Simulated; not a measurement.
Born–Oppenheimer molecular dynamics of C4H6 + H4N (15 atoms, charge 1, multiplicity 1). It starts from a relaxed structure.

Theory: RKS CAM-B3LYP/STO-3G.

- ensemble: NVT, Langevin thermostat
- time step: 1 fs
- steps asked: 264
- set temperature: 400 K
- friction: 0.005 /fs
- seed: 782716

Frames 2 fs apart, positions in Å.

Velocities at 160.0 fs (Å/ps):

```
N -4.87 -1.10 7.60
H -10.36 -16.78 23.57
H 3.79 -2.43 15.96
H 1.38 16.12 8.39
H -19.41 -6.75 1.94
C 0.97 0.23 -0.08
C 0.55 8.26 -5.20
C -3.04 -4.17 -3.75
C -5.33 -1.63 -0.03
H 6.34 -7.44 -20.63
H 0.66 4.32 16.98
H -15.98 10.80 12.79
H 9.42 -4.29 -10.78
H 19.70 0.37 11.85
H -16.87 2.13 8.90
```

```xyz
15
Properties=species:S:1:pos:R:3 time_fs=160.0 energy_less_start_eV=0.515 T=205
N -0.091 0.037 -2.378
H 0.921 -0.282 -2.223
H -0.554 0.340 -1.369
H -0.560 -0.792 -2.784
H -0.046 0.839 -3.070
C -1.300 1.103 -0.117
C -0.778 0.115 0.719
C 0.539 0.173 1.502
C 0.754 -0.846 2.409
H -0.747 2.044 -0.188
H -2.349 1.050 -0.399
H -1.482 -0.733 0.799
H 1.071 1.119 1.572
H 0.140 -1.762 2.510
H 1.431 -0.627 3.218
15
Properties=species:S:1:pos:R:3 time_fs=162.0 energy_less_start_eV=0.463 T=226
N -0.098 0.035 -2.363
H 0.885 -0.307 -2.178
H -0.549 0.340 -1.341
H -0.569 -0.777 -2.784
H -0.090 0.822 -3.060
C -1.295 1.103 -0.115
C -0.778 0.134 0.708
C 0.529 0.162 1.494
C 0.742 -0.847 2.406
H -0.740 2.036 -0.235
H -2.349 1.063 -0.369
H -1.495 -0.717 0.836
H 1.094 1.114 1.550
H 0.183 -1.764 2.527
H 1.415 -0.631 3.242
15
Properties=species:S:1:pos:R:3 time_fs=164.0 energy_less_start_eV=0.420 T=232
N -0.099 0.032 -2.345
H 0.853 -0.311 -2.142
H -0.553 0.341 -1.324
H -0.615 -0.787 -2.798
H -0.126 0.805 -3.048
C -1.285 1.104 -0.113
C -0.777 0.153 0.697
C 0.513 0.149 1.490
C 0.732 -0.842 2.402
H -0.745 2.039 -0.283
H -2.352 1.082 -0.354
H -1.471 -0.702 0.882
H 1.111 1.095 1.519
H 0.207 -1.788 2.527
H 1.421 -0.645 3.256
15
Properties=species:S:1:pos:R:3 time_fs=166.0 energy_less_start_eV=0.387 T=256
N -0.102 0.026 -2.326
H 0.867 -0.310 -2.114
H -0.575 0.342 -1.319
H -0.664 -0.783 -2.788
H -0.139 0.799 -3.034
C -1.274 1.108 -0.112
C -0.775 0.167 0.692
C 0.495 0.135 1.486
C 0.725 -0.832 2.401
H -0.763 2.050 -0.325
H -2.347 1.101 -0.355
H -1.425 -0.681 0.936
H 1.114 1.043 1.491
H 0.207 -1.816 2.499
H 1.431 -0.662 3.239
15
Properties=species:S:1:pos:R:3 time_fs=168.0 energy_less_start_eV=0.384 T=251
N -0.110 0.015 -2.309
H 0.897 -0.305 -2.094
H -0.605 0.341 -1.329
H -0.687 -0.752 -2.742
H -0.128 0.802 -3.015
C -1.264 1.117 -0.114
C -0.770 0.175 0.693
C 0.475 0.123 1.484
C 0.719 -0.823 2.401
H -0.784 2.065 -0.356
H -2.326 1.113 -0.365
H -1.389 -0.673 0.985
H 1.120 0.989 1.462
H 0.202 -1.810 2.456
H 1.452 -0.681 3.193
15
Properties=species:S:1:pos:R:3 time_fs=170.0 energy_less_start_eV=0.430 T=229
N -0.115 0.006 -2.294
H 0.892 -0.293 -2.097
H -0.635 0.347 -1.342
H -0.698 -0.737 -2.689
H -0.091 0.809 -2.984
C -1.255 1.130 -0.118
C -0.766 0.175 0.699
C 0.455 0.113 1.483
C 0.712 -0.820 2.401
H -0.790 2.087 -0.373
H -2.309 1.115 -0.386
H -1.381 -0.671 1.017
H 1.138 0.961 1.431
H 0.193 -1.775 2.405
H 1.499 -0.695 3.143
15
Properties=species:S:1:pos:R:3 time_fs=172.0 energy_less_start_eV=0.479 T=220
N -0.119 0.003 -2.279
H 0.860 -0.284 -2.107
H -0.650 0.362 -1.343
H -0.716 -0.768 -2.663
H -0.048 0.803 -2.942
C -1.247 1.141 -0.126
C -0.761 0.173 0.707
C 0.436 0.108 1.483
C 0.707 -0.819 2.403
H -0.771 2.108 -0.372
H -2.304 1.108 -0.419
H -1.412 -0.672 1.021
H 1.154 0.954 1.402
H 0.161 -1.750 2.367
H 1.565 -0.711 3.099
15
Properties=species:S:1:pos:R:3 time_fs=174.0 energy_less_start_eV=0.491 T=219
N -0.126 0.002 -2.266
H 0.850 -0.300 -2.103
H -0.645 0.387 -1.321
H -0.720 -0.812 -2.653
H -0.018 0.800 -2.919
C -1.240 1.150 -0.137
C -0.762 0.168 0.717
C 0.426 0.111 1.486
C 0.704 -0.818 2.404
H -0.738 2.112 -0.345
H -2.300 1.094 -0.453
H -1.464 -0.661 0.993
H 1.148 0.944 1.376
H 0.106 -1.742 2.357
H 1.616 -0.734 3.049
15
Properties=species:S:1:pos:R:3 time_fs=176.0 energy_less_start_eV=0.380 T=268
N -0.135 -0.004 -2.255
H 0.859 -0.346 -2.079
H -0.629 0.418 -1.285
H -0.691 -0.820 -2.651
H -0.008 0.804 -2.930
C -1.234 1.157 -0.149
C -0.773 0.162 0.727
C 0.428 0.122 1.492
C 0.700 -0.818 2.404
H -0.702 2.096 -0.302
H -2.275 1.084 -0.475
H -1.507 -0.645 0.943
H 1.125 0.932 1.362
H 0.049 -1.732 2.378
H 1.631 -0.761 2.986
15
Properties=species:S:1:pos:R:3 time_fs=178.0 energy_less_start_eV=0.348 T=295
N -0.142 -0.010 -2.246
H 0.846 -0.398 -2.047
H -0.604 0.435 -1.249
H -0.656 -0.805 -2.659
H -0.024 0.789 -2.957
C -1.229 1.161 -0.159
C -0.793 0.161 0.734
C 0.434 0.134 1.499
C 0.693 -0.822 2.401
H -0.671 2.081 -0.254
H -2.250 1.081 -0.488
H -1.543 -0.631 0.882
H 1.109 0.948 1.344
H 0.013 -1.700 2.433
H 1.633 -0.797 2.934
15
Properties=species:S:1:pos:R:3 time_fs=180.0 energy_less_start_eV=0.278 T=325
N -0.142 -0.015 -2.239
H 0.800 -0.429 -2.017
H -0.582 0.441 -1.224
H -0.644 -0.803 -2.683
H -0.054 0.743 -2.968
C -1.218 1.158 -0.164
C -0.818 0.164 0.735
C 0.438 0.146 1.506
C 0.683 -0.828 2.395
H -0.640 2.087 -0.202
H -2.246 1.094 -0.502
H -1.570 -0.632 0.829
H 1.113 0.994 1.328
H -0.004 -1.654 2.513
H 1.646 -0.849 2.909
15
Properties=species:S:1:pos:R:3 time_fs=182.0 energy_less_start_eV=0.369 T=279
N -0.138 -0.020 -2.231
H 0.764 -0.445 -1.988
H -0.572 0.429 -1.215
H -0.670 -0.819 -2.707
H -0.074 0.697 -2.971
C -1.204 1.150 -0.165
C -0.845 0.174 0.735
C 0.438 0.161 1.513
C 0.674 -0.831 2.389
H -0.623 2.106 -0.159
H -2.249 1.129 -0.525
H -1.586 -0.653 0.799
H 1.119 1.035 1.318
H -0.029 -1.629 2.603
H 1.655 -0.906 2.895
```

Of the whole run (264 fs, mean temperature of the second half 271 K): The mean temperature of the second half is 32 % below the set value. A run of 0.26 ps of so small a system gives no equilibrium averages. Limits of this set-up: minimal basis, the dipole of an ion depends on the origin.

Run time: 12 min on 1 CPU thread of a shared host.
